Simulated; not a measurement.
## 2H MoSe₂: formation enthalpy by level of theory

No measured value is used here.

```
level (code)            value (eV/atom)
----------------------  ---------------
LDA                     -0.728
PBE                     -0.684
PBEsol                  -0.719
revPBE                  -0.639
RPBE                (withheld)
PBE-D3(BJ)              -0.679
PBE-D4                  -0.690
PBEsol-D3(BJ)       (withheld)
rVV10               (withheld)
HSE06                   -0.761
PBE0                    -0.769
```

**Question.** Fill in the missing entries.

**Answer.** 
- RPBE, value (eV/atom): -0.622
- PBEsol-D3(BJ), value (eV/atom): -0.705
- rVV10, value (eV/atom): -0.594

LDA: LDA has no dispersion term either, though it tends to give short spacings of layers, chains or molecules. PBE, revPBE, RPBE: for a layered or molecular solid the relaxed cell lies over 5 % above the published volume, where the minimum can be shallow. PBE, revPBE, RPBE: an element that serves as reference has a cell well above its measured volume. PBE, PBEsol, revPBE, RPBE, HSE06, PBE0: the cell comes from a level without a dispersion term, which matters for the spacing of layers, chains or molecules. Each level is taken at its own relaxed cell. Cutoffs and k meshes differ between the levels. The program's density-functional and Hartree–Fock values are scalar-relativistic unless marked +SOC, with PAW data made under PBE.
